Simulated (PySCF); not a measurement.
# 4-pentyne-2-one: runs on many settings, part 2 of 2

PySCF 2.14.0. Atoms count from 0. Earlier steps stand in the parts before.

## (5) Spin-spin couplings: PBE0/pcseg-1

Job settings and geometry (Å):

```
{"job": {"kind": "j", "xc": "PBE0", "basis": "pcseg-1", "grid": 4}, "charge": 0, "multiplicity": 1}
C      2.076940    -0.605449     1.108014
C      1.393258     0.082895     0.407516
C      0.569128     0.898475    -0.457601
C     -0.687031     0.174239    -0.931249
C     -1.464838    -0.512834     0.156744
O     -1.023820     0.186091    -2.085308
H      2.683927    -1.199263     1.723438
H      1.146178     1.214735    -1.330631
H      0.250077     1.792245     0.089074
H     -2.340119    -1.004378    -0.259337
H     -1.775158     0.216023     0.903018
H     -0.827343    -1.243463     0.650295
```

Method: PBE0/pcseg-1 indirect spin-spin coupling, non-relativistic, gas phase.

The program printed:

```text
coarse grid: 10240 points
cycle   1  E = -268.7445647067  dE =  8.716e-01  |g| = 7.596e-01  |ddm| = 3.744e+00
cycle   2  E = -268.4035885254  dE =  3.410e-01  |g| = 1.531e+00  |ddm| = 2.406e+00
cycle   3  E = -268.8619515687  dE = -4.584e-01  |g| = 1.620e-01  |ddm| = 1.768e+00
cycle   4  E = -268.8677495043  dE = -5.798e-03  |g| = 6.508e-02  |ddm| = 1.995e-01
cycle   5  E = -268.8684042109  dE = -6.547e-04  |g| = 4.004e-02  |ddm| = 7.347e-02
cycle   6  E = -268.8687900164  dE = -3.858e-04  |g| = 5.392e-03  |ddm| = 3.476e-02
cycle   7  E = -268.8687965657  dE = -6.549e-06  |g| = 1.707e-03  |ddm| = 5.811e-03
final grid: 265552 points
cycle   8  E = -268.9166814423  dE = -6.294e-06  |g| = 1.239e-02  |ddm| = 3.128e-02
cycle   9  E = -268.9165965796  dE =  8.486e-05  |g| = 2.433e-02  |ddm| = 3.094e-02
cycle  10  E = -268.9167121296  dE = -1.155e-04  |g| = 2.013e-03  |ddm| = 2.158e-02
cycle  11  E = -268.9167130227  dE = -8.931e-07  |g| = 4.812e-04  |ddm| = 1.928e-03
cycle  12  E = -268.9167130759  dE = -5.319e-08  |g| = 1.572e-04  |ddm| = 4.984e-04
cycle  13  E = -268.9167130820  dE = -6.038e-09  |g| = 2.929e-05  |ddm| = 1.568e-04
cycle  14  E = -268.9167130822  dE = -2.149e-10  |g| = 6.039e-06  |ddm| = 3.872e-05
converged SCF energy = -268.9167130822

Indirect spin-spin couplings (Hz)
  i      j    bonds     total        FC       PSO       DSO        SD
  0 C    1 C    1    190.592   184.473     6.018     0.101         -
  0 C    2 C    2      8.126     8.501    -0.237    -0.138         -
  0 C    3 C    3      4.227     4.212     0.052    -0.038         -
  0 C    5 O    4     -0.249    -0.362     0.071     0.042         -
  0 C    6 H    1    233.448   234.799    -1.852     0.501         -
  0 C    7 H    3      6.590     6.499     0.526    -0.435         -
  0 C    8 H    3      7.120     6.982     0.580    -0.442         -
  0 C   10 H    5     -0.205    -0.112     0.040    -0.134         -
  1 C    2 C    1     81.154    82.658    -1.742     0.239         -
  1 C    3 C    2     -4.883    -4.805    -0.151     0.073         -
  1 C    4 C    3      0.140     0.116    -0.016     0.041         -
  1 C    5 O    3     -2.010    -1.975    -0.072     0.037         -
  1 C    6 H    2     35.252    31.413     5.051    -1.212         -
  1 C    7 H    2    -11.257   -11.122    -0.054    -0.082         -
  1 C    8 H    2    -14.350   -14.214    -0.068    -0.068         -
  1 C    9 H    4      0.473     0.522     0.217    -0.266         -
  1 C   10 H    4     -0.390    -0.465     0.027     0.048         -
  1 C   11 H    4      0.725     0.511    -0.200     0.414         -
  2 C    3 C    1     50.165    51.321    -1.442     0.286         -
  2 C    4 C    2     14.948    15.167    -0.225     0.006         -
  2 C    5 O    2     -2.928    -4.420     1.462     0.030         -
  2 C    6 H    3      3.263     3.396     0.352    -0.485         -
  2 C    7 H    1    152.341   150.900     0.535     0.906         -
  2 C    8 H    1    144.948   143.284     0.749     0.915         -
  2 C    9 H    3      4.127     4.264     0.297    -0.435         -
  2 C   10 H    3     -0.212    -0.252     0.000     0.040         -
  2 C   11 H    3     -0.066    -0.080     0.000     0.014         -
  3 C    4 C    1     54.117    55.826    -1.963     0.255         -
  3 C    5 O    1     11.237    -7.847    19.168    -0.085         -
  3 C    6 H    4     -2.223    -2.101     0.092    -0.214         -
  3 C    7 H    2     -6.324    -6.059    -0.282     0.017         -
  3 C    8 H    2     -6.469    -6.576    -0.006     0.113         -
  3 C    9 H    2     -4.791    -4.367    -0.373    -0.051         -
  3 C   10 H    2     -4.642    -4.525    -0.152     0.036         -
  3 C   11 H    2     -5.157    -5.090    -0.130     0.063         -
  4 C    5 O    2     -1.349    -3.135     1.742     0.044         -
  4 C    7 H    3      2.456     2.594     0.323    -0.461         -
  4 C    8 H    3     -0.155    -0.191     0.088    -0.051         -
  4 C    9 H    1    141.076   139.653     0.738     0.685         -
  4 C   10 H    1    132.903   131.217     0.974     0.711         -
  4 C   11 H    1    135.661   134.090     0.844     0.726         -
  5 O    6 H    5      0.159     0.008     0.002     0.149         -
  5 O    7 H    3     -0.595    -1.156     0.557     0.004         -
  5 O    8 H    3     -2.452    -2.767     0.100     0.215         -
  5 O    9 H    3     -0.636    -1.320     0.649     0.035         -
  5 O   10 H    3     -3.077    -3.633     0.291     0.266         -
  5 O   11 H    3     -3.007    -3.569     0.296     0.266         -
  6 H    7 H    4     -3.978    -3.391     0.974    -1.561         -
  6 H    8 H    4     -4.320    -3.743     1.005    -1.582         -
  6 H    9 H    6     -0.330     0.014     0.594    -0.938         -
  6 H   10 H    6     -0.300     0.011     0.428    -0.739         -
  6 H   11 H    6     -0.228    -0.084    -0.102    -0.042         -
  7 H    8 H    2    -16.671   -16.356     1.846    -2.161         -
  7 H    9 H    4      1.322     1.924     1.245    -1.847         -
  7 H   11 H    4     -0.716    -0.213     1.042    -1.546         -
  8 H    9 H    4     -0.669    -0.193     1.056    -1.532         -
  8 H   10 H    4      0.598     0.213    -0.680     1.065         -
  8 H   11 H    4     -0.717    -0.472     0.643    -0.888         -
  9 H   10 H    2    -12.670   -12.125     2.110    -2.656         -
  9 H   11 H    2    -12.495   -11.951     2.078    -2.622         -
 10 H   11 H    2    -17.185   -16.805     1.988    -2.369         -
```

It took 12 s on 1 thread of Arm Neoverse V2, shared host.

This basis has no tight s functions, so the Fermi-contact terms are rough.

Key values: J(C0,H6) 233.4 Hz, J(C0,C1) 190.6 Hz, J(C2,H7) 148.6 Hz (means over like pairs).

## (6) Nuclear shieldings: PBE0/pcSseg-0

The job, as its differences from that of step 5:

```diff
@@ -1,2 +1,2 @@
-{"job": {"kind": "j", "xc": "PBE0", "basis": "pcseg-1", "grid": 4}, "charge": 0, "multiplicity": 1}
+{"job": {"kind": "nmr", "xc": "PBE0", "basis": "pcSseg-0", "pop": false}, "charge": 0, "multiplicity": 1}
 C      2.076940    -0.605449     1.108014
```

Level: GIAO PBE0/pcSseg-0 NMR shielding, non-relativistic, gas phase.

The program printed:

```text
coarse grid: 10240 points
cycle   1  E = -268.2685406750  dE =  8.545e-01  |g| = 7.597e-01  |ddm| = 3.647e+00
cycle   2  E = -267.8551859841  dE =  4.134e-01  |g| = 1.647e+00  |ddm| = 4.051e+00
cycle   3  E = -268.3920544297  dE = -5.369e-01  |g| = 1.227e-01  |ddm| = 3.144e+00
cycle   4  E = -268.3949129046  dE = -2.858e-03  |g| = 6.840e-02  |ddm| = 2.086e-01
cycle   5  E = -268.3957165909  dE = -8.037e-04  |g| = 3.682e-02  |ddm| = 8.691e-02
cycle   6  E = -268.3960364542  dE = -3.199e-04  |g| = 5.494e-03  |ddm| = 3.538e-02
cycle   7  E = -268.3960428760  dE = -6.422e-06  |g| = 1.749e-03  |ddm| = 6.780e-03
final grid: 99480 points
cycle   8  E = -268.3532883146  dE = -1.403e-05  |g| = 7.953e-03  |ddm| = 2.367e-02
cycle   9  E = -268.3532560225  dE =  3.229e-05  |g| = 1.525e-02  |ddm| = 2.714e-02
cycle  10  E = -268.3533008290  dE = -4.481e-05  |g| = 1.452e-03  |ddm| = 1.967e-02
cycle  11  E = -268.3533012608  dE = -4.318e-07  |g| = 3.194e-04  |ddm| = 1.568e-03
cycle  12  E = -268.3533012818  dE = -2.100e-08  |g| = 1.430e-04  |ddm| = 4.165e-04
cycle  13  E = -268.3533012868  dE = -4.963e-09  |g| = 2.661e-05  |ddm| = 1.588e-04
cycle  14  E = -268.3533012869  dE = -1.836e-10  |g| = 3.931e-06  |ddm| = 3.508e-05
converged SCF energy = -268.3533012869

GIAO shielding tensors (ppm)
atom      isotropic    diamagn.    paramagn.     s11        s22        s33       span
  0 C      110.533     269.886    -159.353     40.776     42.549    248.274    207.498
  1 C      109.435     281.546    -172.112     12.362     21.306    294.636    282.274
  2 C      157.646     243.270     -85.624    136.724    147.385    188.830     52.106
  3 C      -25.004     248.969    -273.973   -119.648    -57.588    102.223    221.871
  4 C      163.153     250.816     -87.664    139.236    152.800    197.422     58.187
  5 O     -444.613     391.661    -836.274  -1186.509   -496.534    349.203   1535.712
  6 H       31.321      30.212       1.108     26.946     27.011     40.005     13.059
  7 H       30.135      28.613       1.522     25.580     29.951     34.875      9.295
  8 H       29.802      28.082       1.720     26.641     28.503     34.262      7.621
  9 H       31.256      30.201       1.055     28.330     29.020     36.419      8.089
 10 H       30.691      29.617       1.073     27.822     29.822     34.429      6.607
 11 H       29.482      30.137      -0.655     24.687     31.391     32.368      7.682
```

Run time: 2.8 s. Hardware: 1 thread of Arm Neoverse V2, shared host.

This run: δ C3 220.8, C1 86.4, C0 85.3, C2 38.2, H7 3.32, H9 2.82 ppm (means over like atoms).

## (7) Side by side: spin-spin couplings

Couplings (Hz), each a mean over the pairs like the one named, with basis size and wall time:

```tsv
run	C0–H6	C0–C1	C2–H7	C4–H9	C1–C2	C3–C4	C1–H6	functions	time
B97-D/def2-TZVP	232.5	197.3	119.8	115.8	71.8	44.9	43.4	222	36 s
PBE0/pcseg-1	233.4	190.6	148.6	136.5	81.2	54.1	35.3	114	12 s
```

## (8) Summary of results

The summary covers parts 1 to 2.

| quantity | value |
| --- | --- |
| 13C shifts against TMS (revPBE/pcSseg-1) | 202.4, 81.6, 74.6, 37.7, 29.3 ppm |
| 1H shifts against TMS (revPBE/pcSseg-1, means over atoms taken as alike) | 3.26, 2.52, 1.64 ppm |
| 17O shifts against H2O (revPBE/pcSseg-1) | 677.5 ppm |
| largest coupling of the table (B97-D/def2-TZVP) | 1J(C,H) C0–H6, 232.5 Hz |
| range of J(C0,H6), mean over like pairs | 232.5 to 233.4 Hz |

Single values in the summary come from the first run of each kind that ended normally (revPBE/pcSseg-1; B97-D/def2-TZVP), which need not be the best level. C3 (ketone carbonyl carbon) lies farthest downfield among carbon, at 202.4 ppm; the double bond to the heteroatom, with no lone-pair donor beside it, deshields it most. At revPBE/pcSseg-1: The largest span, 1209 ppm, is at O5, where the paramagnetic term is -741 ppm. In the run at B97-D/def2-TZVP, the largest coupling of the table is C0–H6, 232.5 Hz, of which the Fermi-contact term gives 232.7 Hz. Couplings across rotatable bonds belong to this one conformer; where others are populated, the observed values are averages. The coupling C0–H6, as a mean over pairs of its kind, runs from 232.5 Hz (B97-D/def2-TZVP) to 233.4 Hz (PBE0/pcseg-1). Couplings from bases without tight functions are rough.
